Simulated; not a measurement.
Born–Oppenheimer molecular dynamics of BFH₃N (6 atoms, charge 0, multiplicity 1). It starts from a relaxed structure.

Computed with RKS LDA/def2-mTZVP.

* ensemble: NVT, Nosé–Hoover chain
* time step: 0.5 fs
* steps asked: 166
* set temperature: 400 K
* thermostat: time constant 20 fs, chain length 3
* seed: 340768

First frame:

```xyz
6
Properties=species:S:1:pos:R:3
B 0.066 0.017 -0.046
F -0.029 -0.648 1.111
N 1.272 0.011 -0.729
H 2.100 -0.480 -0.389
H 1.406 0.497 -1.613
H -0.899 0.604 -0.466
```

What does the run give?

The run went to its last step.

```
steps done                                               : 166
time covered                                             : 83 fs
mean temperature over the second half                    : 411 K
spread of the potential energy over the second half      : 9.0 meV per atom
mean potential energy of the second half above the start : 38.8 meV per atom
```

The conserved energy stayed within 0.82 meV per atom of its start (net change 0.52 meV per atom), so the integration is sound. A run of 0.083 ps of so small a system gives no equilibrium averages.

What happens to the structure?

The same pairs are bonded in the first frame and the last. Pairs count as bonded within 1.25 times the sum of covalent radii (0.12 Å more for H–H). Another seed would give other details.

How do temperature and energy run in time?


```tsv
time (fs)	T (K)	potential energy less start (eV)	conserved less start (meV/atom)
0.0	400	0.000	0.00
2.5	218	0.096	0.33
5.0	267	0.071	0.07
7.5	143	0.139	0.32
10.0	209	0.109	0.10
12.5	118	0.161	0.24
15.0	135	0.159	0.19
17.5	167	0.150	0.27
20.0	294	0.104	0.23
22.5	315	0.114	0.21
25.0	281	0.158	0.35
27.5	436	0.098	0.14
30.0	376	0.157	0.51
32.5	501	0.111	0.15
35.0	242	0.261	0.57
37.5	478	0.146	0.05
40.0	316	0.242	0.53
42.5	406	0.201	0.23
45.0	167	0.331	0.60
47.5	309	0.262	0.17
50.0	378	0.233	0.33
52.5	521	0.170	0.37
55.0	490	0.195	0.47
57.5	438	0.228	0.48
60.0	587	0.152	0.15
62.5	439	0.233	0.52
65.0	538	0.180	0.26
67.5	271	0.320	0.79
70.0	536	0.178	0.12
72.5	294	0.304	0.63
75.0	494	0.196	0.12
77.5	228	0.336	0.78
80.0	497	0.193	0.23
82.5	406	0.241	0.61
```

The run took 110 s on 2 threads of Arm Neoverse N1, with other jobs on the host, peak memory 0.11 GiB.
